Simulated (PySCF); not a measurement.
Geometries of 6 isomers of C5H4O, from PBE0-D3(BJ)/def2-SVP geometry optimisation, gas phase (PySCF). One conformer each, no zero-point energy, no frequencies.

Question: Which isomer lies lowest at this level?
A.
```xyz
10
angstrom
C     -2.421   -0.061    0.008
C     -0.973   -0.147   -0.057
C      0.239   -0.212   -0.109
C      1.654   -0.304   -0.174
C      2.440    0.750    0.012
O      3.137    1.661    0.172
H     -2.837   -0.789    0.723
H     -2.884   -0.249   -0.974
H     -2.735    0.942    0.337
H      2.164   -1.252   -0.380
```
B.
```xyz
10
angstrom
C      2.573    0.459    0.435
C      1.366    0.082    0.062
C      0.206   -0.288   -0.302
C     -1.021   -0.645   -0.662
C     -2.205    0.116   -0.224
O     -3.334   -0.179   -0.527
H      3.461   -0.098    0.117
H      2.724    1.337    1.072
H     -1.203   -1.519   -1.298
H     -1.977    1.000    0.423
```
C.
```xyz
10
angstrom
C      2.405    0.257    0.078
C      1.368   -0.304   -0.203
C      0.144   -1.020   -0.559
O      0.190   -2.151   -0.991
C     -1.140   -0.308   -0.372
C     -1.248    0.935    0.106
H      3.329    0.748    0.326
H     -2.014   -0.898   -0.664
H     -0.361    1.509    0.393
H     -2.222    1.416    0.226
```
D.
```xyz
10
angstrom
C      2.607    0.075   -0.020
C      1.512   -0.165   -0.476
C      0.185   -0.462   -1.011
C     -0.912   -0.352    0.023
C     -1.835    0.586   -0.002
O     -2.659    1.405   -0.035
H      3.579    0.290    0.382
H      0.189   -1.480   -1.436
H     -0.023    0.212   -1.858
H     -0.933   -1.034    0.877
```
E.
```xyz
10
angstrom
C      2.212   -0.698    0.519
C      1.382    0.091    0.116
C      0.460    1.058   -0.366
C     -0.872    0.880   -0.501
C     -1.561   -0.373   -0.159
O     -2.751   -0.530   -0.283
H      2.938   -1.404    0.878
H      0.893    2.026   -0.645
H     -1.501    1.688   -0.883
H     -0.901   -1.187    0.231
```
F.
```xyz
10
angstrom
C      2.321   -0.620   -0.606
C      1.217   -0.188   -0.349
C     -0.106    0.254   -0.048
C     -0.452    1.544    0.124
C     -1.168   -0.800    0.080
O     -2.318   -0.556    0.329
H      3.305   -0.989   -0.833
H     -1.496    1.778    0.351
H      0.275    2.353    0.042
H     -0.808   -1.846   -0.074
```

Answer: A. That is `CC#CC=C=O`, 7.6 kcal/mol below the next.

| SMILES | atoms numbered as above | E (Eh) | relative (kcal/mol) | relative (kJ/mol) | dipole (D) |
| --- | --- | --- | --- | --- | --- |
| CC#CC=C=O | [CH3:1][C:2]#[C:3][CH:4]=[C:5]=[O:6] | -267.56200 | 0.0 | 0.0 | 1.19 |
| C#C/C=C\C=O | [CH:1]#[C:2]/[CH:3]=[CH:4]\[CH:5]=[O:6] | -267.54993 | 7.6 | 31.7 | 3.14 |
| C#CC(=C)C=O | [CH:1]#[C:2][C:3](=[CH2:4])[CH:5]=[O:6] | -267.54759 | 9.0 | 37.8 | 2.29 |
| C=C=C=CC=O | [CH2:1]=[C:2]=[C:3]=[CH:4][CH:5]=[O:6] | -267.54645 | 9.8 | 40.8 | 3.87 |
| C#CC(=O)C=C | [CH:1]#[C:2][C:3](=[O:4])[CH:5]=[CH2:6] | -267.54592 | 10.1 | 42.2 | 3.35 |
| C#CCC=C=O | [CH:1]#[C:2][CH2:3][CH:4]=[C:5]=[O:6] | -267.54441 | 11.0 | 46.2 | 1.27 |

Run times: 6 timed runs behind this (PBE0-D3(BJ)/def2-SVP geometry optimisation; inputs of 10 atoms) took 15 to 42 s of wall time each (median 18 s), on one thread of Arm Neoverse N1 (where recorded). Some hosts were shared with other jobs, which can slow a run.
